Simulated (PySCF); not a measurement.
Molecule: SMILES ClC(C)(Cl)Cl, C$_{2}$H$_{3}$Cl$_{3}$.

Geometry (Å), atoms numbered from 1 in this order:
```xyz
8

C     0.480   -0.161    0.682
C    -0.346    0.107   -0.553
Cl    0.385   -0.704   -1.962
Cl   -0.420    1.859   -0.868
Cl   -2.002   -0.510   -0.324
H     0.524   -1.244    0.864
H     0.020    0.339    1.545
H     1.497    0.228    0.531
```

Spin–spin couplings on one PBE0-D3(BJ)/def2-SVP geometry, PySCF 2.14.0 with density-fitted response routines, gas phase, non-relativistic, equivalent pairs averaged; isotopes $^{13}$C, $^{1}$H; basis pcJ-1.

How do the couplings (Hz) change with the functional? Times are CPU seconds on shared hosts with different chips, so compare them loosely.

Answers


```tsv
functional	functions	$^{1}J$(C1,H6)	$^{1}J$(C1,C2)	$^{2}J$(H6,H7)	$^{2}J$(C2,H6)	core-s
HF	177	169.7	79.5	-28.4	-16.8	20
LDA	177	107.8	29.8	-8.3	-1.9	14
PBE	177	129.3	40.4	-12.1	-3.5	21
KT2	177	136.5	30.5	-16.7	-4.1	24
B3LYP	177	141.5	46.6	-13.6	-4.1	24
PBE0	177	133.4	45.0	-14.2	-5.2	30
B97-2	177	127.2	44.8	-12.3	-4.6	29
BHandHLYP	177	151.7	55.7	-16.8	-6.5	18
CAM-B3LYP	177	138.7	46.5	-13.9	-4.6	40
```

Hardware used for the timed runs behind this: one thread of Intel Xeon Platinum 8488C (where recorded). Some machines were shared with other jobs.
